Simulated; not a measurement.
Job for the program: U-CCSD(T)/aug-cc-pV(Q+d)Z on SiH, 2S+1 = 2, a spin state set in the input, which need not be the lowest, a point of a bond scan (R = 1.538 Å). Files ending in .json are basis or fitting sets from the Basis Set Exchange.

Input:
```yaml
crystal:
  periodic: [false, false, false]
  atoms:
    - {symbol: H, position_ang: [0.00000000, 0.00000000, 0.00000000]}
    - {symbol: Si, position_ang: [0.00000000, 0.00000000, 1.53780900]}
basis:
  gaussian:
    orbitals: aug-cc-pV_Q+d_Z.json
    pivot_positions_ang: [[0.00000000, 0.00000000, 0.00000000], [0.00000000, 0.00000000, 1.53780900]]
magnetization: {spin_polarized: true, initial_magnetization: 1}
correlation: {method: ccsd_t, electrons: outside_noble_gas}
output: {orbitals: {seedname: ./end}}
```

The log:

```
Functional definition: HF
[...]
integrals: 0.42 GiB planned
909 factors; integrals over basis functions are off by at most 2.5e-4 eV
mean field: 0.33 GiB planned
mean field evaluation 1: about -7875.6578 eV, gradient 5.5e0 eV
mean field evaluation 2: about -7875.6578 eV, gradient 5.5e0 eV
mean field evaluation 4: about -7876.1130 eV, gradient 6.4e-1 eV
mean field evaluation 8: about -7876.1223 eV, gradient 5.1e-3 eV
mean field evaluation 16: about -7876.1090 eV, gradient 5.0e-1 eV
mean field evaluation 32: about -7876.1223 eV, gradient 2.1e-2 eV
mean field evaluation 64: about -7876.1223 eV, gradient 1.9e-6 eV
mean field evaluation 96: about -7876.0924 eV, gradient 1.7e0 eV
mean field evaluation 128: about -7868.9172 eV, gradient 3.4e-3 eV
mean field evaluation 160: about -7873.9076 eV, gradient 4.0e-1 eV
mean field evaluation 192: about -7872.6543 eV, gradient 2.3e-1 eV
mean field evaluation 224: about -7873.6806 eV, gradient 3.3e0 eV
mean field evaluation 256: about -7868.9129 eV, gradient 8.1e-2 eV
mean field evaluation 288: about -7873.9073 eV, gradient 9.3e-4 eV
mean field evaluation 320: about -7872.6546 eV, gradient 1.6e-2 eV
mean field evaluation 352: about -7876.1222 eV, gradient 3.1e-2 eV
mean field evaluation 384: about -7868.0052 eV, gradient 2.9e0 eV
mean field evaluation 416: about -7876.0878 eV, gradient 4.4e-1 eV
mean field evaluation 448: about -7872.4630 eV, gradient 2.1e0 eV
mean field evaluation 480: about -7872.6546 eV, gradient 2.9e-3 eV
mean field -7876.12257725 eV, -289.4421660863 hartree, gradient 2.4e-6 eV, S^2 0.796924; 12 other end points of the search recorded, 0 dependent functions left out
determinant -7876.12257725 eV, -289.4421660863 hartree, with singles and doubles -7879.21378795 eV, -289.5557659841 hartree
determinant -7873.90729473 eV, -289.3607559554 hartree, with singles and doubles -7876.77709568 eV, -289.4662191950 hartree
determinant -7873.81862431 eV, -289.3574973773 hartree, with singles and doubles -7876.61691627 eV, -289.4603327100 hartree
determinant -7872.65460895 eV, -289.3147206019 hartree, with singles and doubles -7875.87860542 eV, -289.4332002870 hartree
determinant -7876.12227872 eV, -289.4421551154 hartree, with singles and doubles -7879.20968795 eV, -289.5556153121 hartree
determinant -7876.12257725 eV, -289.4421660863 hartree, with singles and doubles -7879.08813734 eV, -289.5511484095 hartree
determinant -7876.12227872 eV, -289.4421551154 hartree, with singles and doubles -7879.08893865 eV, -289.5511778571 hartree
5 core orbitals not correlated
reference -7876.12227872 eV, -289.4421551154 hartree; 3, 2 occupied and 127, 128 virtual orbitals, 909 factors
second order -2.36505602 eV of doubles, -0.00000000 eV of singles
coupled cluster: 1.01 GiB planned
cycle   1  -2.96665874 eV  change    1.2e-6 eV  update   3.2e-6
perturbative correction -0.09488611 eV, -0.0034870001 hartree
Total energy: -7879.18382356 eV, -289.5546648132 hartree
```

The run converged.

Cost: about 60 core-seconds (a rough figure).
